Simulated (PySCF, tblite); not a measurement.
**N3H10+, an ion with solvent molecules as drawn: NMR shifts, interaction energy, spin-spin couplings and core binding energies**

Aim: the NMR shifts, interaction energy, spin-spin couplings and core binding energies of `[NH4+]` with 2 × `N`.

Programs: tblite 0.8.0 and PySCF 2.14.0. All values are calculated, for the isolated system unless a continuum is named. Atoms count from 0, parts from 1.

## Step 1: Starting point

13 atoms, charge 1, multiplicity 1; geometry: parts in contact. Parts: 1 = atoms 0–4, `[NH4+]`, charge 1; 2 = atoms 5–8, `N`, charge 0; 3 = atoms 9–12, `N`, charge 0. In the given geometry H4 has moved to N5 of another part (1.10 Å), so values for the parts refer to these atom groups.

## Step 2: Docking the parts with GFN2-xTB

Job settings and geometry (Å):

```
{"job": {"kind": "dock", "xc": "GFN2-xTB", "basis": "xTB"}, "charge": 1, "multiplicity": 1, "parts": [{"atoms": "0-4", "charge": 1, "multiplicity": 1}, {"atoms": "5-8", "charge": 0, "multiplicity": 1}, {"atoms": "9-12", "charge": 0, "multiplicity": 1}]}
N     -0.030434     0.013211    -0.048805
H     -0.794385    -0.654805    -0.024245
H     -0.444119     0.939513    -0.092510
H      0.469445    -0.058542     0.831717
H      0.955612    -0.342015    -1.203781
N      1.652754    -0.745298    -1.947429
H      2.388312    -0.074052    -2.146493
H      1.154108    -0.948320    -2.810510
H      2.067589    -1.673851    -1.513152
N      2.347782    -3.019121    -0.856175
H      2.927713    -3.625988    -1.425079
H      1.435494    -3.456421    -0.784281
H      2.747815    -3.014635     0.075567
```

With the program's defaults for keys left out, this is: GFN2-xTB search for minima from random contacts, gas phase.

On the command line:

```
$ OMP_NUM_THREADS=1 python cluster_run.py task.json out
```

This one command runs all jobs of the session in turn.

The program printed:

```text
step      E/eV     max force
  0    -365.35732    0.137
  1    -365.35848    0.124
  2    -365.36289    0.160
  3    -365.36381    0.161
  4    -365.36889    0.147
  5    -365.37206    0.129
  6    -365.37508    0.126
  7    -365.37684    0.098
  8    -365.37845    0.101
  9    -365.37987    0.087
 10    -365.38110    0.107
 11    -365.38217    0.107
 12    -365.38326    0.093
 13    -365.38466    0.091
 14    -365.38653    0.125
 15    -365.38867    0.151
 16    -365.39060    0.135
 17    -365.39186    0.080
 18    -365.39262    0.111
 19    -365.39335    0.108
 20    -365.39408    0.079
 21    -365.39465    0.073
 22    -365.39505    0.065
 23    -365.39541    0.078
 24    -365.39597    0.074
 25    -365.39675    0.070
 26    -365.39771    0.079
 27    -365.39837    0.050
 28    -365.39871    0.046
 29    -365.39897    0.053
 30    -365.39944    0.067
 31    -365.40026    0.101
 32    -365.40148    0.114
 33    -365.40283    0.104
 34    -365.40406    0.102
 35    -365.40547    0.105
 36    -365.40711    0.098
 37    -365.40828    0.065
 38    -365.40888    0.060
 39    -365.40922    0.055
 40    -365.40961    0.063
 41    -365.41022    0.081
 42    -365.41103    0.082
 43    -365.41181    0.072
 44    -365.41241    0.076
 45    -365.41295    0.064
 46    -365.41348    0.060
 47    -365.41385    0.042
 48    -365.41401    0.024
 49    -365.41407    0.022
 50    -365.41412    0.019
 51    -365.41416    0.015
 52    -365.41420    0.015

distinct minima (kcal/mol above the one taken): 0.00
binding energy -51.054 kcal/mol
```

Step by step:

```
step  energy from step 0 (eV)  largest force (eV/Å)
   0                   0.0000                0.1374
   2                  -0.0056                0.1595
   4                  -0.0116                0.1471
   6                  -0.0178                0.1256
   8                  -0.0211                0.1010
  10                  -0.0238                0.1071
  12                  -0.0259                0.0930
  14                  -0.0292                0.1251
  16                  -0.0333                0.1343
  18                  -0.0353                0.1116
  20                  -0.0368                0.0794
  22                  -0.0377                0.0645
  24                  -0.0386                0.0738
  26                  -0.0404                0.0791
  28                  -0.0414                0.0462
  30                  -0.0421                0.0671
  32                  -0.0442                0.1139
  34                  -0.0467                0.1010
  36                  -0.0498                0.0984
  38                  -0.0516                0.0600
  40                  -0.0523                0.0632
  42                  -0.0537                0.0830
  44                  -0.0551                0.0765
  46                  -0.0562                0.0601
  48                  -0.0567                0.0237
  50                  -0.0568                0.0193
  52                  -0.0569                0.0150
```

Close pairs (by a distance rule), those that changed most:

```
  bond  before (Å)  after (Å)  change (Å)
 H4–N5       1.096      1.102      +0.006
 N5–H8       1.106      1.101      -0.005
 N5–H6       1.016      1.017      +0.002
N9–H10       1.014      1.015      +0.001
N9–H12       1.014      1.015      +0.001
 N0–H2       1.015      1.015      -0.001
 N0–H1       1.015      1.015      -0.000
 N0–H3       1.015      1.015      -0.000
```

The start already departs from the parts as drawn, at N0–H4, H4–N5.

Contacts between the parts in the structure taken on (a selection, picked against the atoms' radii; other short pairs can be missing):

```
  atoms  distance (Å)  kind (by distance and angle)  angle (°)
H4···N5          1.10              bonding distance          –
H8···N9          1.54                 hydrogen bond        179
```

## Step 3: Optimising the geometry at PBE0-D3(BJ)/def2-TZVPD

Job settings and geometry (Å):

```
{"job": {"xc": "PBE0", "basis": "def2-TZVPD", "d3": "d3bj", "grid": 2, "kind": "geom", "shake": 0.01}, "charge": 1, "multiplicity": 1, "parts": [{"atoms": "0-4", "charge": 1, "multiplicity": 1}, {"atoms": "5-8", "charge": 0, "multiplicity": 1}, {"atoms": "9-12", "charge": 0, "multiplicity": 1}]}
N     -0.114813     0.179204    -0.055522
H     -0.992383    -0.346185     0.015231
H     -0.424823     1.143026    -0.338067
H      0.305000     0.265227     0.864388
H      0.852712    -0.415373    -1.076651
N      1.577027    -0.823399    -1.784918
H      2.378282    -0.192463    -1.870398
H      1.156156    -0.924971    -2.699029
H      1.939683    -1.805422    -1.420641
N      2.461345    -3.192536    -0.969498
H      3.081693    -3.599105    -1.658385
H      1.716065    -3.852317    -0.826172
H      2.951953    -3.113381    -0.118111
```

The program printed:

```text
step   0  E = -169.95986076  max force = 0.026672
step   1  E = -169.96539329  max force = 0.006754
step   2  E = -169.96570124  max force = 0.003720
step   3  E = -169.96578129  max force = 0.001359
step   4  E = -169.96579344  max force = 0.000287
optimisation converged
```

It took 90 s on 1 thread of Arm Neoverse N1, shared host; peak memory 0.9 GiB.

Relaxation path:

```
step  energy from step 0 (eV)  largest force component (eV/Å)
   0                   0.0000                          1.3715
   1                  -0.1505                          0.3473
   2                  -0.1589                          0.1913
   3                  -0.1611                          0.0699
   4                  -0.1614                          0.0148
```

Distances of close pairs at the start and the end, largest changes first:

```
  bond  before (Å)  after (Å)  change (Å)
 N0–H2       1.051      1.016      -0.035
 N5–H8       1.108      1.078      -0.030
N9–H12       0.986      1.016      +0.030
 H4–N5       1.092      1.080      -0.012
N9–H11       1.006      1.016      +0.010
 N0–H1       1.025      1.016      -0.010
 N5–H6       1.023      1.017      -0.006
 N5–H7       1.011      1.017      +0.006
```

The final coordinates are the input of the step that follows.

```
                         at the end point                 value
rotational constants (GHz, main isotopes)  13.139, 2.601, 2.249
```

Contacts at the end point (a selection, picked against the atoms' radii; other short pairs can be missing):

```
  atoms  distance (Å)  kind (by distance and angle)  angle (°)
H4···N5          1.08              bonding distance          –
H8···N9          1.71                 hydrogen bond        180
```

Against the parts relaxed at this level the binding energy is -49.92 kcal/mol, without counterpoise. 

## Step 4: Shielding tensors: PBE0/pcSseg-2

Job settings and geometry (Å):

```
{"job": {"kind": "nmr", "xc": "PBE0", "basis": "pcSseg-2"}, "charge": 1, "multiplicity": 1, "parts": [{"atoms": "0-4", "charge": 1, "multiplicity": 1}, {"atoms": "5-8", "charge": 0, "multiplicity": 1}, {"atoms": "9-12", "charge": 0, "multiplicity": 1}]}
N     -0.161432     0.282423     0.030564
H     -1.010853    -0.260070     0.155837
H     -0.460859     1.220361    -0.219239
H      0.265470     0.358190     0.948862
H      0.878814    -0.392463    -1.132035
N      1.535416    -0.826895    -1.871594
H      2.306141    -0.189972    -2.058667
H      1.022676    -0.964409    -2.739314
H      1.924148    -1.773511    -1.531101
N      2.530318    -3.273737    -0.993982
H      3.164623    -3.694628    -1.666630
H      1.797408    -3.957949    -0.831747
H      3.049135    -3.202689    -0.123705
```

Level: GIAO PBE0/pcSseg-2 NMR shielding, non-relativistic, gas phase.

The program printed:

```text
coarse grid: 9392 points
cycle   1  E = -169.9353024430  dE = -1.266e-02  |g| = 4.247e-01  |ddm| = 1.936e+00
cycle   2  E = -169.9175011257  dE =  1.780e-02  |g| = 5.133e-01  |ddm| = 4.412e-01
cycle   3  E = -169.9712276965  dE = -5.373e-02  |g| = 3.967e-02  |ddm| = 2.743e-01
cycle   4  E = -169.9714419904  dE = -2.143e-04  |g| = 2.103e-02  |ddm| = 2.454e-02
cycle   5  E = -169.9715278008  dE = -8.581e-05  |g| = 2.311e-03  |ddm| = 1.137e-02
cycle   6  E = -169.9715288410  dE = -1.040e-06  |g| = 3.497e-04  |ddm| = 1.224e-03
final grid: 86696 points
cycle   7  E = -169.9677899461  dE = -8.674e-05  |g| = 9.821e-03  |ddm| = 1.981e-02
cycle   8  E = -169.9677807004  dE =  9.246e-06  |g| = 1.210e-02  |ddm| = 9.989e-03
cycle   9  E = -169.9678091901  dE = -2.849e-05  |g| = 4.767e-04  |ddm| = 5.488e-03
cycle  10  E = -169.9678092118  dE = -2.174e-08  |g| = 3.437e-04  |ddm| = 3.790e-04
cycle  11  E = -169.9678092350  dE = -2.320e-08  |g| = 1.584e-05  |ddm| = 1.641e-04
cycle  12  E = -169.9678092351  dE = -4.758e-11  |g| = 3.026e-06  |ddm| = 1.631e-05
converged SCF energy = -169.9678092351

GIAO shielding tensors (ppm)
atom      isotropic    diamagn.    paramagn.     s11        s22        s33       span
  0 N      243.988     315.732     -71.744    237.585    246.716    247.663     10.078
  1 H       30.232      32.016      -1.784     24.880     25.556     40.261     15.380
  2 H       30.191      31.355      -1.164     24.832     25.130     40.610     15.778
  3 H       30.232      32.047      -1.814     24.854     25.603     40.239     15.384
  4 H       16.652      23.797      -7.145      3.327      4.027     42.601     39.274
  5 N      214.938     312.338     -97.400    202.319    214.157    228.338     26.019
  6 H       28.657      28.002       0.655     23.965     24.533     37.473     13.508
  7 H       28.676      28.099       0.577     24.010     24.560     37.458     13.448
  8 H       16.785      20.751      -3.966      3.522      4.223     42.611     39.089
  9 N      244.154     306.338     -62.184    237.545    246.980    247.936     10.390
 10 H       30.198      24.375       5.823     24.835     25.137     40.621     15.786
 11 H       30.243      28.941       1.302     24.883     25.585     40.261     15.378
 12 H       30.234      28.952       1.282     24.862     25.574     40.265     15.403

== part 1 alone, relaxed ==
coarse grid: 3544 points
cycle   1  E = -56.8531761392  dE =  2.321e-01  |g| = 1.229e-01  |ddm| = 1.175e+00
cycle   2  E = -56.8585118765  dE = -5.336e-03  |g| = 2.347e-02  |ddm| = 1.140e-01
cycle   3  E = -56.8585013482  dE =  1.053e-05  |g| = 2.583e-02  |ddm| = 1.933e-02
cycle   4  E = -56.8586265655  dE = -1.252e-04  |g| = 4.049e-04  |ddm| = 9.313e-03
cycle   5  E = -56.8586265982  dE = -3.275e-08  |g| = 3.765e-05  |ddm| = 3.997e-04
final grid: 32480 points
cycle   6  E = -56.8566545221  dE = -2.718e-05  |g| = 6.530e-03  |ddm| = 8.749e-03
cycle   7  E = -56.8566516567  dE =  2.865e-06  |g| = 7.707e-03  |ddm| = 5.066e-03
cycle   8  E = -56.8566627645  dE = -1.111e-05  |g| = 6.312e-05  |ddm| = 2.739e-03
cycle   9  E = -56.8566627652  dE = -7.019e-10  |g| = 2.508e-06  |ddm| = 3.569e-05
converged SCF energy = -56.8566627652

GIAO shielding tensors (ppm)
atom      isotropic    diamagn.    paramagn.     s11        s22        s33       span
  0 N      235.660     308.454     -72.793    235.660    235.660    235.661      0.001
  1 H       26.514      26.097       0.417     21.037     21.037     37.469     16.433
  2 H       26.514      26.097       0.417     21.037     21.037     37.469     16.433
  3 H       26.514      26.097       0.417     21.037     21.037     37.470     16.433
  4 H       26.514      26.097       0.417     21.037     21.037     37.469     16.433

== part 2 alone, relaxed ==
coarse grid: 2928 points
cycle   1  E = -56.4851129145  dE = -9.319e-02  |g| = 3.758e-01  |ddm| = 1.073e+00
cycle   2  E = -56.4615480003  dE =  2.356e-02  |g| = 5.075e-01  |ddm| = 5.399e-01
cycle   3  E = -56.5162243443  dE = -5.468e-02  |g| = 1.729e-02  |ddm| = 3.002e-01
cycle   4  E = -56.5162774817  dE = -5.314e-05  |g| = 3.038e-03  |ddm| = 1.537e-02
cycle   5  E = -56.5162790675  dE = -1.586e-06  |g| = 2.710e-04  |ddm| = 2.073e-03
final grid: 27112 points
cycle   6  E = -56.5164312377  dE = -1.802e-05  |g| = 5.438e-03  |ddm| = 8.948e-03
cycle   7  E = -56.5164264432  dE =  4.795e-06  |g| = 7.339e-03  |ddm| = 5.712e-03
cycle   8  E = -56.5164372213  dE = -1.078e-05  |g| = 1.082e-04  |ddm| = 3.515e-03
cycle   9  E = -56.5164372234  dE = -2.084e-09  |g| = 3.126e-05  |ddm| = 7.660e-05
cycle  10  E = -56.5164372236  dE = -2.189e-10  |g| = 3.099e-06  |ddm| = 4.798e-05
converged SCF energy = -56.5164372236

GIAO shielding tensors (ppm)
atom      isotropic    diamagn.    paramagn.     s11        s22        s33       span
  0 N      263.672     315.167     -51.496    231.062    279.976    279.978     48.916
  1 H       31.614      31.476       0.138     25.902     26.663     42.276     16.374
  2 H       31.614      31.476       0.138     25.902     26.663     42.276     16.374
  3 H       31.614      31.476       0.138     25.902     26.663     42.276     16.374
```

It took 42 s on 1 thread of Arm Neoverse N1, shared host; peak memory 0.87 GiB.

No reference compound was run at this level, so shieldings alone are listed. Each atom is listed at this fixed geometry, with no averaging over motion; a spectrum would average atoms that exchange fast.

```
atoms  σ (ppm)
   H4    16.65
   H8    16.79
   H6    28.66
   H7    28.68
   H2    30.19
  H10    30.20
   H1    30.23
   H3    30.23
  H12    30.23
  H11    30.24
   N5    214.9
   N0    244.0
   N9    244.2
```

Charges from the same density, by scheme (e):

```
atoms  Mulliken    IAO  Hirshfeld  ESP fit
   N0     -0.41  -0.71      -0.21    -0.99
   N5     -0.03  -0.55      -0.10    -1.26
   N9     -0.41  -0.71      -0.21    -0.98
```

(Part 1 of 4 ends here.)
